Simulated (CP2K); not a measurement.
# AlF2 (SMILES [F][Al][F]): PM3

What is the energy change on altering one bond length of AlF2 at PM3? 

The calculation is run with CP2K 2026.2.

1 further run of the same task is left out (it didn't finish).

## 1. Starting point

The species is AlF2 (3 atoms), meant as a doublet with charge 0. SMILES: `[F][Al][F]`. Geometry: relaxed at PBE0-D4/def2-TZVP.

Bond lengths: F1–Al2 1.647 Å, Al2–F3 1.647 Å. Angles: F1–Al2–F3 119.7°.

## 2. The energy at PM3

run.inp

```
&global
   project run
   run_type ENERGY
   print_level MEDIUM
&end global

&force_eval
   method QUICKSTEP
   &dft
      multiplicity 2
      spin_polarized T
      &qs
         method PM3
         eps_default 1.0E-10
         &se
            &coulomb
               cutoff [angstrom] 50
               rc_range [angstrom] 0
            &end coulomb
            &exchange
               cutoff [angstrom] 50
               rc_range [angstrom] 0
            &end exchange
         &end se
      &end qs
      &poisson
         periodic NONE
         poisson_solver ANALYTIC
      &end poisson
      &scf
         scf_guess ATOMIC
         eps_scf 1.0E-07
         max_scf 150
         added_mos 8
         &diagonalization
            algorithm STANDARD
         &end diagonalization
         &mixing
            method DIRECT_P_MIXING
            alpha 0.4
         &end mixing
      &end scf
      &print
         &moments
            periodic F
            reference COM
            max_moment 1
         &end moments
         &mo ON
            energies T
            occupation_numbers T
            ndigits 6
            &each
               qs_scf 0
            &end each
            add_last NUMERIC
         &end mo
         &hirshfeld OFF
         &end hirshfeld
      &end print
   &end dft
   &subsys
      &cell
         abc 17.5 18.4 16.6
         periodic NONE
      &end cell
      &coord
         F      0.533000    -1.361200     0.136400
         Al     0.388700     0.275400     0.245200
         F     -0.932500     1.021000    -0.394800
      &end coord
      &topology
         &center_coordinates
         &end center_coordinates
      &end topology
   &end subsys
&end force_eval
```

Run with:

```
$ OMP_NUM_THREADS=1 cp2k.psmp -i run.inp -o run.out
```

Standard output:

```text
CP2K| version string:                                       CP2K version 2026.2
[...]
 GLOBAL| Method name                                                        CP2K
[...]
 GLOBAL| Run type                                                         ENERGY
[...]
 *** WARNING in qs_environment.F:2191 :: More ADDED_MOs requested for beta ***
 *** spin than available.                                                  ***
 *** WARNING in qs_environment.F:2210 :: More added MOs requested than     ***
 *** available. The full set of unoccupied MOs will be used. Use           ***
 *** 'ADDED_MOS -1' to always use all available MOs and to get rid of this ***
[...]
                             - Atoms:                                          3
[...]
                             - Spherical basis functions:                     12
[...]
 Number of electrons:                                                          9
[...]
     1 P_Mix/Diag. 0.40E+00    0.0     0.40442707       -32.7168487683 -3.27E+01
[...]
    18 DIIS/Diag.  0.45E-07    0.0     0.00000008       -34.3267514246 -9.95E-14
  *** SCF run converged in    18 steps ***
  Core-core repulsion energy [eV]:                            470.35159081118923
  Core Hamiltonian energy [eV]:                             -1635.26741088196331
  Two-electron integral energy [eV]:                          461.67482101648278
  Electronic energy [eV]:                                   -1404.43000037372190
  Total energy [eV]:                                         -934.07840956253278
  Atomic reference energy [eV]:                               926.98440910124543
  Heat of formation [kcal/mol]:                              -163.59154991835928
[...]
 SE_DIPOLE| Moment [Debye]         -2.57135381      -1.94672163      -1.63602012
 SE_DIPOLE| Derivative [a.u.]       0.00000000       0.00000000       0.00000000
 ENERGY| Total FORCE_EVAL ( QS ) energy [hartree]            -34.326751424568819
[...]
```

Run time: 0.28 s. Hardware: 1 thread of Arm Neoverse V1, shared host.

## 3. The distorted shape, same level

qs.inp

```
&GLOBAL
  PROJECT_NAME qs
  RUN_TYPE ENERGY
  PRINT_LEVEL MEDIUM
&END GLOBAL
&FORCE_EVAL
  METHOD Quickstep
  &DFT
    MULTIPLICITY 2
    LSD T
    &QS
      METHOD PM3
      EPS_DEFAULT 1.0E-10
      &SE
        &COULOMB
          CUTOFF [angstrom] 50
          RC_RANGE [angstrom] 0
        &END COULOMB
        &EXCHANGE
          CUTOFF [angstrom] 50
          RC_RANGE [angstrom] 0
        &END EXCHANGE
      &END SE
    &END QS
    &POISSON
      PERIODIC NONE
      POISSON_SOLVER ANALYTIC
    &END POISSON
    &SCF
      SCF_GUESS ATOMIC
      EPS_SCF 1.0E-07
      MAX_SCF 150
      ADDED_MOS 8
      &DIAGONALIZATION
        ALGORITHM STANDARD
      &END DIAGONALIZATION
      &MIXING
        METHOD DIRECT_P_MIXING
        ALPHA 0.4
      &END MIXING
    &END SCF
    &PRINT
      &MOMENTS
        PERIODIC F
        REFERENCE COM
        MAX_MOMENT 1
      &END MOMENTS
      &MO ON
        ENERGIES T
        OCCUPATION_NUMBERS T
        NDIGITS 6
        &EACH
          QS_SCF 0
        &END EACH
        ADD_LAST NUMERIC
      &END MO
      &HIRSHFELD OFF
      &END HIRSHFELD
    &END PRINT
  &END DFT
  &SUBSYS
    &CELL
      ABC 17.5 19 16.6
      PERIODIC NONE
    &END CELL
    &COORD
      F      0.583502    -1.933971     0.098323
      Al     0.388700     0.275400     0.245200
      F     -0.932500     1.021000    -0.394800
    &END COORD
    &TOPOLOGY
      &CENTER_COORDINATES
      &END CENTER_COORDINATES
    &END TOPOLOGY
  &END SUBSYS
&END FORCE_EVAL
```

Run with:

```
$ OMP_NUM_THREADS=1 cp2k.psmp qs.inp > qs.out
```

Standard output:

```text
CP2K| version string:                                       CP2K version 2026.2
[...]
 GLOBAL| Method name                                                        CP2K
[...]
 GLOBAL| Run type                                                         ENERGY
[...]
 *** WARNING in qs_environment.F:2191 :: More ADDED_MOs requested for beta ***
 *** spin than available.                                                  ***
 *** WARNING in qs_environment.F:2210 :: More added MOs requested than     ***
 *** available. The full set of unoccupied MOs will be used. Use           ***
 *** 'ADDED_MOS -1' to always use all available MOs and to get rid of this ***
[...]
                             - Atoms:                                          3
[...]
                             - Spherical basis functions:                     12
[...]
 Number of electrons:                                                          9
[...]
     1 P_Mix/Diag. 0.40E+00    0.0     0.40151971       -32.8363536800 -3.28E+01
[...]
    29 DIIS/Diag.  0.97E-07    0.0     0.00000010       -34.2370563094 -1.42E-13
  *** SCF run converged in    29 steps ***
  Core-core repulsion energy [eV]:                            421.96762493575079
  Core Hamiltonian energy [eV]:                             -1637.13746113927391
  Two-electron integral energy [eV]:                          567.06430970193628
  Electronic energy [eV]:                                   -1353.60530628830588
  Total energy [eV]:                                         -931.63768135255498
  Atomic reference energy [eV]:                               926.98440910124543
  Heat of formation [kcal/mol]:                              -107.30701582808865
[...]
 SE_DIPOLE| Moment [Debye]         -2.31071053      -4.01288739      -1.73027791
 SE_DIPOLE| Derivative [a.u.]       0.00000000       0.00000000       0.00000000
 ENERGY| Total FORCE_EVAL ( QS ) energy [hartree]            -34.237056309361009
[...]
```

It took 0.3 s on 1 thread of Arm Neoverse V1, shared host.

## 4. What came out

At PM3:

| quantity | value |
| --- | --- |
| first shape: total energy | -34.32675 Eh |
| first shape: dipole moment | 3.62 D |
| first shape: HOMO energy (highest over α and β) | -8.86 eV |
| first shape: LUMO energy (lowest over α and β) | -3.15 eV |
| first shape: heat of formation | -163.6 kcal/mol |
| distorted shape: total energy | -34.23706 Eh |
| distorted shape: dipole moment | 4.94 D |
| distorted shape: HOMO energy (highest over α and β) | -9.74 eV |
| distorted shape: LUMO energy (lowest over α and β) | -3.92 eV |
| distorted shape: heat of formation | -107.3 kcal/mol |
| energy change with the F1–Al2 bond stretched from 1.647 to 2.223 Å | 2.441 eV |

With the F1–Al2 bond stretched from 1.647 to 2.223 Å the energy rises by 2.44 eV (56 kcal/mol). The first shape isn't relaxed at this level, so the change isn't measured from a minimum.
